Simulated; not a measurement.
# hcp Cd: work function of the (0001) face by level of theory

No measured value is used here.

| level (code) | value (eV) |
|---|---|
| LDA | (withheld) |
| PBE | 3.82 |
| PBEsol | 3.97 |
| r²SCAN | 3.86 |
| HSE06 | 3.70 |

Task: What belongs in the gaps?

Result: 
- LDA, value (eV): 4.21

Computed faces are unreconstructed. HSE06: exact exchange on metals is sensitive to the k mesh and can open a false gap. Values are at the level's own equilibrium cell; HSE06 at the r²SCAN cell. The HSE06 slab has 4 atomic layers and the others have 6, so part of HSE06's difference may come from slab thickness. The program's density-functional and Hartree–Fock values are scalar-relativistic unless marked +SOC, with PAW data made under PBE.
